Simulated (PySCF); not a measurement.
These are PBE-D3(BJ)/def2-TZVP // PBE0-D3(BJ)/def2-TZVP (PySCF) values and carry that method's errors. Gas-phase values, no solvent. One relaxed conformer stands for a flexible species; it need not be the lowest. 

Reference species (SMILES): `C=C(O)O` (O–C–O–H torsion -42°, O–C–O–H torsion -42°) (neutral, multiplicity 1).

```json
{
  "LUMO": "-0.27 eV",
  "HOMO–LUMO gap": "5.17 eV"
}
```

Changed species: `CC(=O)O` (O–C–O–H torsion 0°).

### Question
Predict the effect on the LUMO and HOMO–LUMO gap.

### Answer
the LUMO drops by 0.63 eV, to -0.90 eV; the HOMO–LUMO gap increases by 0.35 eV, to 5.52 eV.
